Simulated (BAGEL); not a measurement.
# UHF/STO-3G (density fitting with qzvpp-jkfit) run of C2H2Cl (SMILES C=[C]Cl)

Aim: the vertical electron affinity of C2H2Cl at UHF/STO-3G (density fitting with qzvpp-jkfit), from 2 runs. 

The results are computed with BAGEL 1.2.2.

3 further runs of the same task are left out: 1 that didn't finish, 2 set aside as unsound or not needed.

### 1 The molecule

The species is C2H2Cl (5 atoms), meant as a doublet with charge 0. As SMILES, `C=[C]Cl`. The shape is that of a GFN2-xTB optimisation.

Bond lengths: C1–C2 1.299 Å, C2–Cl3 1.654 Å, C1–H4 1.089 Å, C1–H5 1.077 Å. Angles: C1–C2–Cl3 137.0°, C2–C1–H4 124.3°, C2–C1–H5 120.3°, H4–C1–H5 115.4°.

### 2 The energy at UHF/STO-3G (density fitting with qzvpp-jkfit)

hf.json reads:

```json
{ "bagel": [

{
  "title": "molecule",
  "basis": "sto-3g",
  "df_basis": "qzvpp-jkfit",
  "angstrom": "true",
  "geometry": [
    { "atom": "C", "xyz": [    0.543300,   -0.125680,    0.133840 ] },
    { "atom": "C", "xyz": [   -0.747860,   -0.264860,    0.102550 ] },
    { "atom": "Cl", "xyz": [   -2.035240,    0.544120,   -0.547680 ] },
    { "atom": "H", "xyz": [    1.085600,    0.686600,   -0.348510 ] },
    { "atom": "H", "xyz": [    1.154190,   -0.840180,    0.659800 ] }
  ]
},
{
  "title": "uhf",
  "charge": 0,
  "nopen": 1
},
{
  "title": "print",
  "file": "orbitals.molden",
  "orbitals": "true"
}

]}
```

Started as:

```
BAGEL_NUM_THREADS=1 BAGEL hf.json > hf.out
```

Output:

```text
* using 1 threads per process

  ===============================================================
  ===============================================================

  *** Geometry ***

  { "atom" : "C", "xyz" : [      1.026688,     -0.237501,      0.252921 ] },
  { "atom" : "C", "xyz" : [     -1.413251,     -0.500513,      0.193791 ] },
  { "atom" : "Cl", "xyz" : [     -3.846046,      1.028238,     -1.034965 ] },
  { "atom" : "H", "xyz" : [      2.051487,      1.297486,     -0.658588 ] },
  { "atom" : "H", "xyz" : [      2.181103,     -1.587710,      1.246841 ] },

  Number of auxiliary basis functions:      314

  Since a DF basis is specified, we compute 2- and 3-index integrals:
    o Being stored without compression. Storage requirement is 0.001 GB

  Number of basis functions:       21
  Number of electrons      :       31

    * METHOD: MOLECULE                             0.05

  *** Open-shell HF ***

  === Nuclear Repulsion ===
    81.4433552880

      * DIIS with orbital gradients will be used.

  === UHF iteration (sto-3g) ===
      0       -530.37907997          0.02354384           0.01
      1       -530.41398920          0.00882961           0.01
      2       -530.41983412          0.00437374           0.01
      3       -530.42171943          0.00195213           0.01
      4       -530.42392511          0.00043801           0.01
      5       -530.42559525          0.00024503           0.01
      6       -530.42750966          0.00020536           0.01
      7       -530.42825352          0.00020388           0.01
      8       -530.42917352          0.00020096           0.01
      9       -530.43269495          0.00014833           0.01
     10       -530.43315075          0.00009934           0.01
     11       -530.43291799          0.00008394           0.01
     12       -530.43330438          0.00001840           0.01
     13       -530.43330651          0.00001154           0.01
     14       -530.43330929          0.00000238           0.01
     15       -530.43330954          0.00000085           0.01
     16       -530.43330956          0.00000033           0.01
     17       -530.43330956          0.00000009           0.01
     18       -530.43330956          0.00000004           0.01
     19       -530.43330956          0.00000001           0.01
    * SCF iteration converged.

    * S^2 (UHF) is 1.0848

    * Permanent dipole moment:
           (   -0.556049,     0.168612,    -0.162321) a.u.

    * METHOD: UHF                                  0.21

    * METHOD: PRINT                                0.00

  ===============================================================
```

It took 0.42 s on 1 thread of Arm Neoverse V2, shared host; peak memory 0.082 GiB.

### 3 The singlet anion at the same level

hf.json reads:

```json
{ "bagel": [

{
  "title": "molecule",
  "basis": "sto-3g",
  "df_basis": "qzvpp-jkfit",
  "angstrom": "true",
  "geometry": [
    { "atom": "C", "xyz": [       0.543300,      -0.125680,       0.133840 ] },
    { "atom": "C", "xyz": [      -0.747860,      -0.264860,       0.102550 ] },
    { "atom": "Cl", "xyz": [      -2.035240,       0.544120,      -0.547680 ] },
    { "atom": "H", "xyz": [       1.085600,       0.686600,      -0.348510 ] },
    { "atom": "H", "xyz": [       1.154190,      -0.840180,       0.659800 ] }
  ]
},

{ "title": "hf", "charge": -1 },

{ "title": "print", "file": "orbitals.molden", "orbitals": "true" }

]}
```

Started as:

```
BAGEL_NUM_THREADS=1 BAGEL hf.json > hf.out
```

Output:

```text
* using 1 threads per process

  ===============================================================
  ===============================================================

  *** Geometry ***

  { "atom" : "C", "xyz" : [      1.026688,     -0.237501,      0.252921 ] },
  { "atom" : "C", "xyz" : [     -1.413251,     -0.500513,      0.193791 ] },
  { "atom" : "Cl", "xyz" : [     -3.846046,      1.028238,     -1.034965 ] },
  { "atom" : "H", "xyz" : [      2.051487,      1.297486,     -0.658588 ] },
  { "atom" : "H", "xyz" : [      2.181103,     -1.587710,      1.246841 ] },

  Number of auxiliary basis functions:      314

  Since a DF basis is specified, we compute 2- and 3-index integrals:
    o Being stored without compression. Storage requirement is 0.001 GB

  Number of basis functions:       21
  Number of electrons      :       31

    * METHOD: MOLECULE                             0.05

  *** RHF ***

  === Nuclear Repulsion ===
    81.4433552880

      * DIIS with orbital gradients will be used.

  === RHF iteration (sto-3g) ===
      0       -530.21948209          0.01196300           0.00
      1       -530.24564572          0.00346189           0.00
      2       -530.24871860          0.00161717           0.00
      3       -530.24947391          0.00051521           0.00
      4       -530.24963009          0.00012316           0.00
      5       -530.24963897          0.00002507           0.00
      6       -530.24963937          0.00000781           0.00
      7       -530.24963941          0.00000167           0.00
      8       -530.24963941          0.00000026           0.00
      9       -530.24963941          0.00000008           0.00
     10       -530.24963941          0.00000002           0.00
     11       -530.24963941          0.00000000           0.00
    * SCF iteration converged.

    * Permanent dipole moment:
           (    0.583199,    -0.674160,     0.496812) a.u.

    * METHOD: HF                                   0.09

    * METHOD: PRINT                                0.00

  ===============================================================
```

It took 0.3 s on 1 thread of Arm Neoverse V2, shared host; peak memory 0.082 GiB.

### 4 Summary of results

At UHF/STO-3G (density fitting with qzvpp-jkfit):

| quantity | value |
| --- | --- |
| doublet C2H2Cl: total energy | -530.43331 Eh |
| doublet C2H2Cl: dipole moment | 1.53 D |
| doublet C2H2Cl: ⟨S²⟩ | 1.085 |
| singlet anion: total energy | -530.24964 Eh |
| singlet anion: HOMO energy | 3.02 eV |
| singlet anion: LUMO energy | 18.71 eV |
| singlet anion: HOMO–LUMO gap (to an unbound level, set by the basis) | 15.69 eV |
| vertical electron affinity (to the singlet anion) | -4.998 eV |

**Reading.** The anion lies 5.00 eV (482 kJ/mol) above the neutral: the electron isn't bound at this level, and such a value depends on the basis. Without diffuse functions anions come out too high. Hartree–Fock misses the correlation that binds many anions. In a minimal basis such a difference can be off by several eV, whatever the method. ⟨S²⟩ (doublet C2H2Cl) is 1.08 where a pure doublet has 0.75: the reference is spin-contaminated. The HOMO (singlet anion) lies at positive energy, 3.02 eV: the electron is unbound at this level or held by a compact basis; values depend on the basis.
